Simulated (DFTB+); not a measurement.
DFTB+ input (SCC-DFTB): The folder sk holds the Slater-Koster set scc that CP2K ships.

```
Geometry = xyzFormat {
7

C     -0.00057004    -0.31181269     0.74007182
N      0.02938010     0.91168497     0.00335163
C     -0.01933190    -0.30575827    -0.74234220
H     -0.91576511    -0.64498574     1.27877186
H     -0.94790174    -0.63461530    -1.26041085
H      0.90477721    -0.70356922     1.25549129
H      0.87264057    -0.69319879    -1.28369143
}
Hamiltonian = DFTB {
  SCC = Yes
  SCCTolerance = 1e-8
  MaxSCCIterations = 300
  Charge = -1
  SlaterKosterFiles = Type2FileNames {
    Prefix = "sk/"
    Separator = ""
    Suffix = ".spl"
    LowerCaseTypeName = Yes
  }
  MaxAngularMomentum {
    C = "p"
    H = "s"
    N = "p"
  }
  Filling = Fermi { Temperature [K] = 0 }
}
ParserOptions { ParserVersion = 14 }
```

From the last part of the output:

```
    2   2   1       4.09347505
    3   1   0       1.16903459
    3   2   1       2.84059304
    4   1   0       1.06528665
    5   1   0       1.06528665
    6   1   0       1.06528665
    7   1   0       1.06528665

Orbital populations (up)
 Atom Sh.   l   m       Population  Label
    1   1   0   0       1.16903459  s
    1   2   1  -1       1.09455256  p_y
    1   2   1   0       0.87969063  p_z
    1   2   1   1       0.86634984  p_x
    2   1   0   0       1.62612310  s
    2   2   1  -1       1.24458633  p_y
    2   2   1   0       1.01502401  p_z
    2   2   1   1       1.83386471  p_x
    3   1   0   0       1.16903459  s
    3   2   1  -1       1.09712791  p_y
    3   2   1   0       0.87737247  p_z
    3   2   1   1       0.86609266  p_x
    4   1   0   0       1.06528665  s
    5   1   0   0       1.06528665  s
    6   1   0   0       1.06528665  s
    7   1   0   0       1.06528665  s

Fermi level:                         0.3108930256 H            8.4598 eV
Band energy:                        -1.6515582182 H          -44.9412 eV
TS:                                  0.0000000000 H            0.0000 eV
Band free energy (E-TS):            -1.6515582182 H          -44.9412 eV
Extrapolated E(0K):                 -1.6515582182 H          -44.9412 eV
Input / Output electrons (q):     18.0000000000     18.0000000000

Energy H0:                          -7.5489351574 H         -205.4170 eV
Energy SCC:                          0.1858472871 H            5.0572 eV
Total Electronic energy:            -7.3630878703 H         -200.3598 eV
Repulsive energy:                    0.2002394159 H            5.4488 eV
Total energy:                       -7.1628484544 H         -194.9110 eV
Extrapolated to 0:                  -7.1628484544 H         -194.9110 eV
Total Mermin free energy:           -7.1628484544 H         -194.9110 eV
Force related energy:               -7.1628484544 H         -194.9110 eV

Non-constrained calculation

SCC converged

Warning: dipole moment is not defined absolutely!
Dipole moment:   -0.02894938   -0.89831887   -0.00330250 au
Dipole moment:   -0.07358198   -2.28329901   -0.00839412 Debye
```

The dipole moment of an ion depends on the origin.
